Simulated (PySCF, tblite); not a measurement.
# C2F6: fragmentation of the cation, part 2 of 3

tblite 0.8.0 and PySCF 2.14.0. Atoms count from 0. Earlier steps stand in the parts before.

## (11) Single point (C₂F₆+ (doublet), FC(F)=[F+].F[C](F)F): wB97X-D3(BJ)/def2-TZVP

Geometry: PBE0-D3(BJ)/def2-SVP.

What the job is given:

```
{"job": {"kind": "sp", "xc": "wB97X", "basis": "def2-TZVP", "d3": "d3bj", "grid": 2}, "charge": 1, "multiplicity": 2}
F      1.380559    -0.497344    -1.026339
C      1.020707    -0.126484     0.133746
F      1.370141     1.042129     0.486950
F      1.028956    -1.016544     1.039513
C     -1.016119     0.131085    -0.145991
F     -1.023961     1.031327    -1.041590
F     -1.364003    -1.033636    -0.513052
F     -1.378168     0.488283     1.017630
```

Log:

```text
final grid: 92040 points
cycle   1  E = -675.1742246179  dE = -3.150e-02  |g| = 1.880e-01  |ddm| = 3.983e-01
cycle   2  E = -675.1790098477  dE = -4.785e-03  |g| = 1.501e-01  |ddm| = 1.507e-01
cycle   3  E = -675.1859125856  dE = -6.903e-03  |g| = 3.263e-02  |ddm| = 7.245e-02
cycle   4  E = -675.1861646892  dE = -2.521e-04  |g| = 2.414e-03  |ddm| = 1.146e-02
cycle   5  E = -675.1861693513  dE = -4.662e-06  |g| = 4.407e-04  |ddm| = 3.942e-03
cycle   6  E = -675.1861695916  dE = -2.404e-07  |g| = 1.062e-04  |ddm| = 8.470e-04
cycle   7  E = -675.1861696033  dE = -1.165e-08  |g| = 3.701e-05  |ddm| = 1.559e-04
cycle   8  E = -675.1861696045  dE = -1.200e-09  |g| = 2.196e-05  |ddm| = 4.097e-05
converged SCF energy = -675.1861696045
```

Run time: 16 s. Hardware: 1 thread of Intel Xeon at 2.60GHz, shared host; peak memory 1.3 GiB.

## (12) Relaxing the molecule with GFN2-xTB

This step treats CF₃+, `FC(F)=[F+]`.

What the job is given:

```
{"job": {"kind": "relax", "xc": "GFN2-xTB", "basis": "xTB"}, "charge": 1, "multiplicity": 1}
F      1.399700    -0.312300    -1.028700
C      0.748500    -0.066500     0.097400
F      1.256100     1.026600     0.663500
F      0.972400    -1.073500     0.924200
```

Log:

```text
step      E/eV     max force
  0    -425.63618    8.665
  1    -426.80562    4.576
  2    -427.38687    1.566
  3    -427.51136    0.579
  4    -427.51413    0.273
  5    -427.51478    0.035
  6    -427.51482    0.014
  7    -427.51483    0.005
```

Relaxation path:

```
step  energy from step 0 (eV)  largest force (eV/Å)
   0                   0.0000                8.6645
   1                  -1.1694                4.5760
   2                  -1.7507                1.5658
   3                  -1.8752                0.5789
   4                  -1.8779                0.2727
   5                  -1.8786                0.0345
   6                  -1.8786                0.0136
   7                  -1.8786                0.0052
```

Distances of close pairs at the start and the end, largest changes first:

```
 bond  before (Å)  after (Å)  change (Å)
C1–F2       1.332      1.237      -0.094
F0–C1       1.324      1.237      -0.087
C1–F3       1.322      1.237      -0.085
```

The next job starts from the end point, and lists it.

## (13) Harmonic vibrations with GFN2-xTB

What the job is given:

```
{"job": {"kind": "ir", "xc": "GFN2-xTB", "basis": "xTB"}, "charge": 1, "multiplicity": 1}
F      1.284352    -0.290412    -1.044659
C      1.094296    -0.106276     0.163946
F      1.141776     1.038395     0.631115
F      0.856342    -1.067332     0.905921
```

Log:

```text
mode    cm-1     km/mol
  1     495.2     28.80
  2     495.5     28.80
  3     623.4     90.50
  4     998.1      0.00
  5    1564.4    490.53
  6    1564.8    490.69
ZPE 34.341  H(298)-E 45.957  G(298)-E -29.493 kJ/mol  S 253.06 J/(mol K)
```

Which atoms move in the most intense modes:

```
cm⁻¹  km/mol                               atoms
 495    28.8  F0 36 %, F2 33 %, F3 20 %, C1 11 %
 496    28.8  F3 39 %, F2 26 %, F0 23 %, C1 11 %
 623    90.5                             C1 83 %
1564   490.5                    C1 71 %, F3 19 %
1565   490.7           C1 71 %, F0 16 %, F2 12 %
```

## (14) Optimising the geometry at PBE0-D3(BJ)/def2-SVP

This step treats CF3+, `FC(F)=[F+]`.

What the job is given:

```
{"job": {"xc": "PBE0", "basis": "def2-SVP", "d3": "d3bj", "grid": 1, "kind": "geom"}, "charge": 1, "multiplicity": 1}
F      1.284352    -0.290412    -1.044659
C      1.094296    -0.106276     0.163946
F      1.141776     1.038395     0.631115
F      0.856342    -1.067332     0.905921
```

Log:

```text
step   0  E = -336.65490480  max force = 0.014113
step   1  E = -336.65525404  max force = 0.001804
step   2  E = -336.65524703  max force = 0.001606
step   3  E = -336.65526775  max force = 0.000722
step   4  E = -336.65526799  max force = 0.002537
step   5  E = -336.65528210  max force = 0.001396
step   6  E = -336.65527996  max force = 0.000768
step   7  E = -336.65528418  max force = 0.000260
optimisation converged
```

It took 5.5 s on 1 thread of Intel Xeon at 2.60GHz, shared host.

Along the way:

```
step  energy from step 0 (eV)  largest force component (eV/Å)
   0                   0.0000                          0.7257
   1                  -0.0095                          0.0928
   2                  -0.0093                          0.0826
   3                  -0.0099                          0.0371
   4                  -0.0099                          0.1305
   5                  -0.0103                          0.0718
   6                  -0.0102                          0.0395
   7                  -0.0103                          0.0134
```

Close pairs (by a distance rule), those that changed most:

```
 bond  before (Å)  after (Å)  change (Å)
C1–F3       1.237      1.228      -0.009
F0–C1       1.237      1.228      -0.009
C1–F2       1.237      1.228      -0.009
```

The final coordinates are the input of the step that follows.

```
                         at the end point                  value
  point group (found at 0.08 Å tolerance)                    D3h
rotational constants (GHz, main isotopes)  11.773, 11.744, 5.879
```

## (15) Single point (CF3+, FC(F)=[F+], multiplicity 1): wB97X-D3(BJ)/def2-TZVP

Geometry: PBE0-D3(BJ)/def2-SVP.

What the job is given:

```
{"job": {"kind": "sp", "xc": "wB97X", "basis": "def2-TZVP", "d3": "d3bj", "grid": 2}, "charge": 1, "multiplicity": 1}
F      1.284172    -0.200809    -1.045265
C      1.094183    -0.106079     0.164358
F      1.102421     0.997503     0.703550
F      0.895978    -1.116234     0.833682
```

Log:

```text
coarse grid: 4344 points
cycle   1  E = -337.2003015764  dE =  1.587e+00  |g| = 1.025e+00  |ddm| = 1.825e+00
cycle   2  E = -337.2452801097  dE = -4.498e-02  |g| = 1.073e+00  |ddm| = 1.017e+00
cycle   3  E = -337.4062686798  dE = -1.610e-01  |g| = 1.242e-01  |ddm| = 4.169e-01
cycle   4  E = -337.4080156740  dE = -1.747e-03  |g| = 1.268e-02  |ddm| = 5.339e-02
cycle   5  E = -337.4080573082  dE = -4.163e-05  |g| = 1.890e-03  |ddm| = 2.084e-02
cycle   6  E = -337.4080587572  dE = -1.449e-06  |g| = 3.683e-04  |ddm| = 2.603e-03
final grid: 46024 points
cycle   7  E = -337.4122317288  dE = -4.540e-05  |g| = 9.734e-03  |ddm| = 1.636e-02
cycle   8  E = -337.4122309210  dE =  8.078e-07  |g| = 9.945e-03  |ddm| = 6.564e-03
cycle   9  E = -337.4122430693  dE = -1.215e-05  |g| = 4.454e-04  |ddm| = 3.322e-03
cycle  10  E = -337.4122431084  dE = -3.908e-08  |g| = 1.178e-04  |ddm| = 2.662e-04
cycle  11  E = -337.4122431121  dE = -3.716e-09  |g| = 1.611e-05  |ddm| = 8.086e-05
converged SCF energy = -337.4122431121
```

Wall time 1.7 s (1 thread of Intel Xeon at 2.60GHz, shared host).

## (16) Optimising the geometry with GFN2-xTB

This step treats CF3 radical, labelled `F[C](F)F` (the label fixes atoms and charge, not where charge and spin sit).

What the job is given:

```
{"job": {"kind": "relax", "xc": "GFN2-xTB", "basis": "xTB"}, "charge": 0, "multiplicity": 2}
C     -0.738500     0.073400    -0.138000
F     -0.982000     1.116500    -0.960500
F     -1.212800    -1.027900    -0.691800
F     -1.384400     0.301500     0.993400
```

Log:

```text
step      E/eV     max force
  0    -442.11020    1.767
  1    -442.15411    0.768
  2    -442.17430    0.497
  3    -442.18271    0.219
  4    -442.18363    0.031
  5    -442.18365    0.010
```

Step by step:

```
step  energy from step 0 (eV)  largest force (eV/Å)
   0                   0.0000                1.7673
   1                  -0.0439                0.7676
   2                  -0.0641                0.4966
   3                  -0.0725                0.2186
   4                  -0.0734                0.0313
   5                  -0.0734                0.0096
```

Distances of close pairs at the start and the end, largest changes first:

```
 bond  before (Å)  after (Å)  change (Å)
C0–F1       1.351      1.320      -0.031
C0–F3       1.323      1.320      -0.003
C0–F2       1.321      1.320      -0.001
```

The final coordinates are the input of the step that follows.

## (17) Harmonic vibrations with GFN2-xTB

What the job is given:

```
{"job": {"kind": "ir", "xc": "GFN2-xTB", "basis": "xTB"}, "charge": 0, "multiplicity": 2}
C     -0.801365     0.091058    -0.152115
F     -0.955534     1.117444    -0.967670
F     -1.193056    -1.044824    -0.698841
F     -1.367759     0.299862     1.021757
```

Log:

```text
mode    cm-1     km/mol
  1     435.4     12.72
  2     436.1     12.73
  3     531.7     28.13
  4    1014.2      8.52
  5    1207.3    342.35
  6    1207.6    342.68
ZPE 28.903  H(298)-E 40.976  G(298)-E -38.863 kJ/mol  S 267.78 J/(mol K)
```

Which atoms move in the most intense modes:

```
cm⁻¹  km/mol                               atoms
 435    12.7           F2 37 %, F1 32 %, F3 22 %
 436    12.7           F3 38 %, F1 29 %, F2 24 %
 532    28.1  C0 46 %, F3 18 %, F1 18 %, F2 18 %
1014     8.5  C0 36 %, F2 21 %, F1 21 %, F3 21 %
1207   342.4                    C0 71 %, F3 19 %
1208   342.7           C0 71 %, F1 15 %, F2 14 %
```

## (18) Optimising the geometry at PBE0-D3(BJ)/def2-SVP

This step treats CF3 radical, labelled `F[C](F)F` (the label fixes atoms and charge, not where charge and spin sit).

What the job is given:

```
{"job": {"xc": "PBE0", "basis": "def2-SVP", "d3": "d3bj", "grid": 1, "kind": "geom"}, "charge": 0, "multiplicity": 2}
C     -0.801365     0.091058    -0.152115
F     -0.955534     1.117444    -0.967670
F     -1.193056    -1.044824    -0.698841
F     -1.367759     0.299862     1.021757
```

Log:

```text
step   0  E = -336.98247822  max force = 0.011591
step   1  E = -336.98288076  max force = 0.007480
step   2  E = -336.98298185  max force = 0.001891
step   3  E = -336.98300217  max force = 0.000143
step   4  E = -336.98300224  max force = 0.000138
optimisation converged
```

Run time: 5 s. Hardware: 1 thread of Intel Xeon at 2.60GHz, shared host.

Step by step:

```
step  energy from step 0 (eV)  largest force component (eV/Å)
   0                   0.0000                          0.5960
   1                  -0.0110                          0.3846
   2                  -0.0137                          0.0972
   3                  -0.0143                          0.0074
   4                  -0.0143                          0.0071
```

Distances of close pairs at the start and the end, largest changes first:

```
 bond  before (Å)  after (Å)  change (Å)
C0–F1       1.320      1.311      -0.009
C0–F2       1.320      1.311      -0.009
C0–F3       1.320      1.311      -0.009
```

The final coordinates are the input of the step that follows.

```
                         at the end point                  value
  point group (found at 0.08 Å tolerance)                    C3v
rotational constants (GHz, main isotopes)  10.969, 10.957, 5.668
                        dipole moment (D)                   0.23
                                     ⟨S²⟩                  0.752
```

## (19) Single point (CF₃ radical, F[C](F)F): wB97X-D3(BJ)/def2-TZVP

Geometry: PBE0-D3(BJ)/def2-SVP.

What the job is given:

```
{"job": {"kind": "sp", "xc": "wB97X", "basis": "def2-TZVP", "d3": "d3bj", "grid": 2}, "charge": 0, "multiplicity": 2}
C     -0.791615     0.090124    -0.145751
F     -1.029906     1.350792    -0.413028
F     -1.069484    -0.677833    -1.170812
F     -1.426651    -0.299560     0.932695
```

Log:

```text
coarse grid: 4344 points
cycle   1  E = -337.5966697413  dE =  7.123e-01  |g| = 6.225e-01  |ddm| = 1.395e+00
cycle   2  E = -337.6030525978  dE = -6.383e-03  |g| = 6.834e-01  |ddm| = 6.857e-01
cycle   3  E = -337.7346288573  dE = -1.316e-01  |g| = 4.555e-02  |ddm| = 2.541e-01
cycle   4  E = -337.7355216832  dE = -8.928e-04  |g| = 1.347e-02  |ddm| = 4.272e-02
cycle   5  E = -337.7357263482  dE = -2.047e-04  |g| = 3.550e-03  |ddm| = 3.828e-02
cycle   6  E = -337.7357499908  dE = -2.364e-05  |g| = 1.118e-03  |ddm| = 1.369e-02
cycle   7  E = -337.7357521342  dE = -2.143e-06  |g| = 2.957e-04  |ddm| = 4.411e-03
final grid: 46024 points
cycle   8  E = -337.7435898127  dE = -5.115e-05  |g| = 4.997e-03  |ddm| = 1.100e-02
cycle   9  E = -337.7435900256  dE = -2.129e-07  |g| = 4.801e-03  |ddm| = 3.349e-03
cycle  10  E = -337.7435956456  dE = -5.620e-06  |g| = 3.156e-04  |ddm| = 1.648e-03
cycle  11  E = -337.7435956884  dE = -4.279e-08  |g| = 9.746e-05  |ddm| = 2.170e-04
cycle  12  E = -337.7435956961  dE = -7.724e-09  |g| = 3.264e-05  |ddm| = 1.369e-04
converged SCF energy = -337.7435956961
```

Run time: 3.1 s. Hardware: 1 thread of Intel Xeon at 2.60GHz, shared host.

## (20) Geometry optimisation with GFN2-xTB

This step treats C₂F₅+, `FC(=[F+])C(F)(F)F`.

What the job is given:

```
{"job": {"kind": "relax", "xc": "GFN2-xTB", "basis": "xTB"}, "charge": 1, "multiplicity": 1}
C      0.775500    -0.081300     0.115100
F      1.227900     1.042900     0.637300
F      0.992400    -1.095700     0.948000
C     -0.757200     0.094200    -0.153300
F     -0.974500     1.104000    -0.926200
F     -1.241200    -1.022000    -0.703800
F     -1.381500     0.292700     1.003000
```

Log:

```text
step      E/eV     max force
  0    -741.42872    5.810
  1    -741.98220    2.769
  2    -742.19871    2.060
  3    -742.37651    0.734
  4    -742.39470    0.323
  5    -742.40209    0.257
  6    -742.40752    0.213
  7    -742.40899    0.189
  8    -742.41040    0.102
  9    -742.41118    0.117
 10    -742.41205    0.117
 11    -742.41309    0.105
 12    -742.41429    0.116
 13    -742.41536    0.094
 14    -742.41611    0.071
 15    -742.41661    0.070
 16    -742.41709    0.068
 17    -742.41757    0.080
 18    -742.41787    0.050
 19    -742.41796    0.018
 20    -742.41799    0.014
 21    -742.41800    0.008
```

Relaxation path:

```
step  energy from step 0 (eV)  largest force (eV/Å)
   0                   0.0000                5.8104
   1                  -0.5535                2.7692
   2                  -0.7700                2.0599
   3                  -0.9478                0.7335
   4                  -0.9660                0.3233
   5                  -0.9734                0.2570
   6                  -0.9788                0.2126
   7                  -0.9803                0.1886
   8                  -0.9817                0.1018
   9                  -0.9825                0.1166
  10                  -0.9833                0.1173
  11                  -0.9844                0.1055
  12                  -0.9856                0.1156
  13                  -0.9866                0.0944
  14                  -0.9874                0.0714
  15                  -0.9879                0.0700
  16                  -0.9884                0.0682
  17                  -0.9888                0.0798
  18                  -0.9891                0.0505
  19                  -0.9892                0.0180
  20                  -0.9893                0.0145
  21                  -0.9893                0.0077
```

Distances of close pairs at the start and the end, largest changes first:

```
 bond  before (Å)  after (Å)  change (Å)
C0–F2       1.330      1.247      -0.083
C0–F1       1.320      1.247      -0.072
C3–F5       1.335      1.296      -0.040
C0–C3       1.566      1.599      +0.033
C3–F6       1.329      1.341      +0.012
C3–F4       1.290      1.296      +0.005
```

The final coordinates are the input of the step that follows.

## (21) Infrared spectrum with GFN2-xTB

What the job is given:

```
{"job": {"kind": "ir", "xc": "GFN2-xTB", "basis": "xTB"}, "charge": 1, "multiplicity": 1}
C      0.669212    -0.026167     0.364578
F      1.355186     0.993246     0.578670
F      1.093063    -1.092592     0.853331
C     -0.828867     0.085345    -0.184217
F     -0.985328     1.104221    -0.968944
F     -1.232430    -1.023514    -0.719327
F     -1.429521     0.294227     0.996077
```

Log:

```text
mode    cm-1     km/mol
  1      52.8      0.04
  2     107.6     15.02
  3     151.7      8.03
  4     314.3      0.41
  5     361.0      8.42
  6     442.5     26.87
  7     512.5      8.77
  8     591.0     93.21
  9     615.7      4.25
 10     706.7     34.06
 11     911.7    113.07
 12    1112.9    378.88
 13    1232.9    281.76
 14    1368.3    115.84
 15    1504.8    369.30
ZPE 59.733  H(298)-E 80.036  G(298)-E -22.526 kJ/mol  S 343.99 J/(mol K)
```

Which atoms move in the most intense modes:

```
cm⁻¹  km/mol                               atoms
 442    26.9  F4 29 %, F5 28 %, F6 23 %, C0 12 %
 591    93.2  F2 23 %, F1 23 %, C0 19 %, C3 10 %
 707    34.1  C3 31 %, F4 14 %, F5 14 %, F1 13 %
 912   113.1                    C3 46 %, F6 38 %
1113   378.9           C3 64 %, F5 15 %, F4 14 %
1233   281.8           C3 72 %, F4 14 %, F5 13 %
1368   115.8           C0 60 %, F2 19 %, F1 18 %
1505   369.3           C0 71 %, F1 14 %, F2 14 %
```

(Continued in part 3 of 3.)
